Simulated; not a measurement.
We consider litharge PbO, described by LC-ωPBE (PAW).

Numerical settings: plane-wave cutoff 460 eV, 6×6×6 k mesh, Fermi–Dirac smearing 0.01 eV, scalar-relativistic PAW data made under PBE.

Cell (relaxed at this level):

```xyz
4
Lattice="3.9315 0.0000 0.0000 0.0000 3.9315 0.0000 0.0000 0.0000 5.4474" Properties=species:S:1:pos:R:3 pbc="T T T"
Pb     1.9658     0.0000     4.2683
Pb     0.0000     1.9658     1.1791
O      1.9658     1.9658     0.0000
O      0.0000     0.0000     0.0000
```

Predict the band gap and smallest direct gap on the k points sampled.


* **band gap**: 6.66 eV (on the SCF k mesh)
* **smallest direct gap on the k points sampled**: 7.39 eV

Note: the cell comes from a level without a dispersion term, which matters for the spacing of layers, chains or molecules; the cell has widely spaced layers and the level no dispersion term, so their spacing and the moduli can rest on weak binding.

Spin–orbit coupling is not included; with these elements it can move the gap by several tenths of an eV or more.

Static lattice: no zero-point or thermal effects.

Computing time: about 50 core-minutes (a rough figure).
